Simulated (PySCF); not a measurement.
Molecule: SMILES CS, CH4S.

Numbering as in the mapped SMILES `[CH3:1][SH:2]`. Hydrogens are named by the atom that carries them.

Geometry PBE0-D3(BJ)/def2-SVP throughout; GIAO in PySCF, gas phase, one conformer, non-relativistic; equivalent atoms averaged; functional PBE0.

Problem. How do the absolute shieldings σ depend on the basis set? (ppm; last column core-seconds on shared hosts with different chips, so compare them loosely)

Solution. 
```csv
basis set,functions,C1,S2,H(C1),H(S2),core-s
STO-3G,18,214.1,748.4,31.88,33.46,1.4
6-31G,30,188.3,688.0,30.75,32.09,2.9
pcSseg-0,30,181.5,690.1,31.18,32.17,2.1
6-31G*,40,183.5,653.5,30.19,30.83,3.3
def2-SVP,52,183.4,689.3,29.67,30.60,3.3
cc-pVDZ,52,185.3,681.1,29.50,30.35,3.2
pcSseg-1,61,172.8,639.1,29.38,29.94,2.1
"6-311+G(2d,p)",86,174.8,630.1,29.49,30.16,5.5
aug-cc-pVDZ,86,182.9,683.2,29.32,30.19,4.7
def2-TZVP,92,175.3,616.1,29.53,30.10,6.3
IGLO-III,119,172.7,636.4,29.32,30.08,6.1
cc-pVTZ,120,176.0,653.9,29.33,30.02,6.6
pcSseg-2,135,172.7,627.6,29.26,29.78,6.4
pcSseg-3,280,172.3,624.7,29.16,29.70,25
```

Problem. Which nucleus moves most, in ppm?

Solution. S2 (thiol sulfur): from 616.1 ppm with def2-TZVP to 748.4 ppm with STO-3G. The smallest spread is 2.72 ppm, at H(C1). Proton shifts span only some 12 ppm, so a few tenths of a ppm matter as much there as several ppm in carbon.

Problem. Taking the largest basis, pcSseg-3 (280 functions), as the yardstick, rank the others by their worst heavy-atom deviation.

Solution. pcSseg-2 2.9 ppm (135 functions), 6-311+G(2d,p) 5.4 ppm (86 functions), def2-TZVP 8.6 ppm (92 functions), IGLO-III 11.7 ppm (119 functions), pcSseg-1 14.4 ppm (61 functions), 6-31G* 28.8 ppm (40 functions), cc-pVTZ 29.1 ppm (120 functions), cc-pVDZ 56.4 ppm (52 functions), aug-cc-pVDZ 58.5 ppm (86 functions), 6-31G 63.3 ppm (30 functions), def2-SVP 64.6 ppm (52 functions), pcSseg-0 65.4 ppm (30 functions), STO-3G 123.7 ppm (18 functions).

A small basis that lands close on one nucleus may do so by chance; judge by the trend and by all nuclei.

Hardware for the timed runs behind this: one thread of Arm Neoverse N1 or Arm Neoverse V2 (where recorded). Some machines were shared with other jobs.
